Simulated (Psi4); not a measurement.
**C4H8O (butyraldehyde): OMP2/6-31G(d) (density fitting for correlation, spherical functions)**

What is the energy change on altering one bond length of C4H8O (butyraldehyde) at OMP2/6-31G* (density fitting for correlation, spherical functions)? 

The calculation is run with Psi4 1.11.

2 further runs of the same task are left out: 2 set aside as unsound or not needed.

## (1) The system as given

C4H8O: 13 atoms, total charge 0, spin state singlet. SMILES: `CCCC=O`. The shape is that of a PBE0-D4/def2-TZVP optimisation. This is one conformer, not always the lowest.

Bond lengths: C1–C2 1.520 Å, C2–C3 1.518 Å, C3–C4 1.499 Å, C4–O5 1.201 Å, C1–H6 1.092 Å, C1–H7 1.094 Å, C1–H8 1.091 Å, C2–H9 1.094 Å, C2–H10 1.094 Å, C3–H11 1.099 Å, C3–H12 1.099 Å, C4–H13 1.113 Å. Some angles: C1–C2–C3 113.0°, C2–C3–C4 115.1°, C3–C4–O5 125.2°, C1–C2–H9 109.7°, C1–C2–H10 109.6°, C3–C2–H9 108.7°, C3–C2–H10 108.7°, C2–C1–H6 111.1°, C2–C1–H7 111.1°, C2–C1–H8 111.1°.

## (2) A single-point energy at OMP2/6-31G(d) (density fitting for correlation, spherical functions)

Contents of input.in:

```
memory 1600 mb

molecule m {
  0 1
  C     -1.358800     0.247600     0.768800
  C      0.157400     0.343500     0.817500
  C      0.841700    -0.545800    -0.204400
  C      0.730100    -0.083300    -1.626300
  O      0.239700     0.954200    -1.979300
  H     -1.817000     0.888100     1.525300
  H     -1.694400    -0.776900     0.955600
  H     -1.740200     0.557700    -0.205500
  H      0.513100     0.070500     1.815300
  H      0.465500     1.378500     0.645000
  H      0.464500    -1.576800    -0.164500
  H      1.919000    -0.637400    -0.005700
  H      1.164600    -0.781200    -2.376600
  symmetry c1
}

set {
  puream true
  e_convergence 1e-09
  d_convergence 1e-08
  scf_type pk
  num_frozen_docc 5
}

result, w = energy("omp2/6-31G*", return_wfn=True)
```

Run with:

```bash
$ psi4 -i input.in -o input.out -n 1
```

input.out:

```text
[...]
  Running in c1 symmetry.
[...]
  Nuclear repulsion =  176.442068377015090
[...]
  Multiplicity = 1
[...]
  Nalpha       = 20
  Nbeta        = 20
[...]
    Number of basis functions: 86
[...]
   @RHF iter   1:  -230.83377835612851   -8.21160e-01   6.00601e-03 ADIIS/DIIS
[...]
   @RHF iter  13:  -230.98419338668580   -2.10321e-12   6.37539e-09 DIIS
[...]
    Orbital Energies [Eh]
    ---------------------
    Doubly Occupied:
       1A    -20.563178     2A    -11.331487     3A    -11.237814
       4A    -11.223507     5A    -11.208368     6A     -1.397367
       7A     -1.081344     8A     -0.973630     9A     -0.848672
      10A     -0.761516    11A     -0.684805    12A     -0.638429
      13A     -0.622259    14A     -0.581340    15A     -0.563276
      16A     -0.518516    17A     -0.494969    18A     -0.481812
      19A     -0.479849    20A     -0.413765
[...]
  @RHF Final Energy:  -230.98419338668580
   => Energetics <=
    Nuclear Repulsion Energy =            176.4420683770150902
    One-Electron Energy =                -662.6407170812160530
    Two-Electron Energy =                 255.2144553175151884
    Total Energy =                       -230.9841933866858028
[...]
 Multipole Moments:
 ------------------------------------------------------------------------------------
     Multipole            Electronic (a.u.)      Nuclear  (a.u.)        Total (a.u.)
 ------------------------------------------------------------------------------------
 L = 1.  Multiply by 2.5417464519 to convert [e a0] to [Debye]
 Dipole X            :          1.8988017           -1.4645418            0.4342599
 Dipole Y            :          1.3682115           -2.2679746           -0.8997631
 Dipole Z            :         -4.9059297            5.4153638            0.5094342
 Magnitude           :                                                    1.1214626
[...]
	Warning: cc_lambda option is changed to TRUE
	For this residual convergence, default PCG convergence is:     1.00e-07
[...]
	DF-MP2 Total Energy (a.u.)         :  -231.66982800489893
[...]
	DF-MP2 Total Energy (a.u.)         :  -231.67853690317466
[...]
	DF-OMP2 Total Energy (a.u.)        :  -231.67853690318196
[...]
```

Run time: 20 s. Hardware: 1 thread of Intel Xeon Platinum 8488C (Sapphire Rapids), shared host; peak memory 0.31 GiB.

## (3) The distorted shape

Contents of calc.py:

```python
import psi4

psi4.set_memory(1600000000)
psi4.set_num_threads(1)
psi4.set_output_file('output.dat', False)

m = psi4.geometry("""
C     -1.057042     1.072393     0.736880
C      0.459158     1.168293     0.785580
C      1.143458     0.278993    -0.236320
C      1.031858     0.741493    -1.658220
O      0.541458     1.778993    -2.011220
H     -1.515242     1.712893     1.493380
H     -1.392642     0.047893     0.923680
H     -1.438442     1.382493    -0.237420
H      0.814858     0.895293     1.783380
H      0.767258     2.203293     0.613080
H      0.464500    -1.576800    -0.164500
H      2.220758     0.187393    -0.037620
H      1.466358     0.043593    -2.408520
symmetry c1
""")

psi4.set_options({
    'puream': True,
    'e_convergence': 1e-09,
    'd_convergence': 1e-08,
    'scf_type': 'pk',
    'num_frozen_docc': 5,
})

energy_value, wavefunction = psi4.energy('omp2/6-31G*', molecule=m, return_wfn=True)
print(f'total energy {energy_value:.8f} hartree = {energy_value * 27.211386:.5f} eV')
```

Run with:

```bash
$ python calc.py
```

output.dat:

```text
[...]
  Running in c1 symmetry.
[...]
  Nuclear repulsion =  173.753094407340427
[...]
  Multiplicity = 1
[...]
  Nalpha       = 20
  Nbeta        = 20
[...]
    Number of basis functions: 86
[...]
   @RHF iter   1:  -230.64883719574800   -1.00937e+00   6.22103e-03 DIIS/ADIIS
[...]
   @RHF iter  13:  -230.84416680341343   -4.51905e-12   6.20915e-09 DIIS
[...]
    Orbital Energies [Eh]
    ---------------------
    Doubly Occupied:
       1A    -20.576487     2A    -11.344777     3A    -11.312343
       4A    -11.239183     5A    -11.212120     6A     -1.409621
       7A     -1.084088     8A     -0.973237     9A     -0.858589
      10A     -0.757194    11A     -0.688685    12A     -0.642030
      13A     -0.622854    14A     -0.591838    15A     -0.541372
      16A     -0.518315    17A     -0.505896    18A     -0.490435
      19A     -0.429287    20A     -0.381542
[...]
  @RHF Final Energy:  -230.84416680341343
   => Energetics <=
    Nuclear Repulsion Energy =            173.7530944073404271
    One-Electron Energy =                -656.8347355791427162
    Two-Electron Energy =                 252.2374743683888596
    Total Energy =                       -230.8441668034134295
[...]
 Multipole Moments:
 ------------------------------------------------------------------------------------
     Multipole            Electronic (a.u.)      Nuclear  (a.u.)        Total (a.u.)
 ------------------------------------------------------------------------------------
 L = 1.  Multiply by 2.5417464519 to convert [e a0] to [Debye]
 Dipole X            :          2.2608062           -1.7157576            0.5450485
 Dipole Y            :          2.5710023           -2.9546211           -0.3836188
 Dipole Z            :         -4.9337969            5.4419375            0.5081406
 Magnitude           :                                                    0.8381218
[...]
	Warning: cc_lambda option is changed to TRUE
	For this residual convergence, default PCG convergence is:     1.00e-07
[...]
	DF-MP2 Total Energy (a.u.)         :  -231.54530330381971
[...]
	DF-MP2 Total Energy (a.u.)         :  -231.55693330013540
[...]
	DF-OMP2 Total Energy (a.u.)        :  -231.55693330016183
[...]
```

The script printed:

```text
total energy -231.55693330 hartree = -6300.98509 eV
```

Run time: 20 s. Hardware: 1 thread of Intel Xeon Platinum 8488C (Sapphire Rapids), shared host; peak memory 0.31 GiB.

## (4) Results

At OMP2/6-31G* (density fitting for correlation, spherical functions), 5 core orbitals frozen:

| quantity | value |
| --- | --- |
| first shape: total energy | -231.67854 Eh |
| first shape: HOMO energy (Hartree–Fock orbitals) | -11.26 eV |
| first shape: LUMO energy (Hartree–Fock orbitals) | 4.36 eV |
| first shape: HOMO–LUMO gap (Hartree–Fock orbitals) | 15.62 eV |
| first shape: correlation energy (5 core orbitals frozen) | -694.3 mEh |
| distorted shape: total energy | -231.55693 Eh |
| distorted shape: HOMO energy (Hartree–Fock orbitals) | -10.38 eV |
| distorted shape: LUMO energy (Hartree–Fock orbitals) | 1.49 eV |
| distorted shape: HOMO–LUMO gap (Hartree–Fock orbitals) | 11.87 eV |
| distorted shape: correlation energy (5 core orbitals frozen) | -712.8 mEh |
| energy change with the C3–H11 bond stretched from 1.099 to 1.977 Å | 3.309 eV |

**Reading.** With the C3–H11 bond stretched from 1.099 to 1.977 Å the energy rises by 3.31 eV (76 kcal/mol). The first shape isn't relaxed at this level, so the change isn't measured from a minimum. A restricted reference can't describe the breaking bond well at this length.
